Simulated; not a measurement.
Crystal: HO2, fluorite type, 3 atoms in the cell.

Computed with r²SCAN, plane waves, PAW datasets (generated hard set).

Cutoff 700 eV; k-mesh 14×14×14 Γ-centred; Fermi–Dirac smearing of 0.1 eV; no spin polarisation.

The fit to the energies gives V₀ = 6.205 Å³/atom (a₀ = 4.207 Å), B₀ = 176 GPa, B₀′ = 4.32.

Q: What pressure does the program print at V = 6.050 Å³/atom, and how far above the lowest computed point (V = 6.241 Å³/atom) does the energy lie?

A: 4.71 GPa and 2.12 meV/atom. All points:

```tsv
V (Å³/atom)	a (Å)	E − E(min) (meV/atom)	P (GPa)
5.859	4.1273	11.63	11.44
6.050	4.1717	2.12	4.71
6.241	4.2151	0.00	-1.01
6.432	4.2577	4.17	-5.86
6.623	4.2994	13.67	-9.97
```

The stress includes the program's correction for the finite plane-wave basis.

This cubic structure is a model: it isn't the usual form of the substance at ambient conditions, and such phases are metastable or hypothetical. Potentials made with PBE were used with another functional.
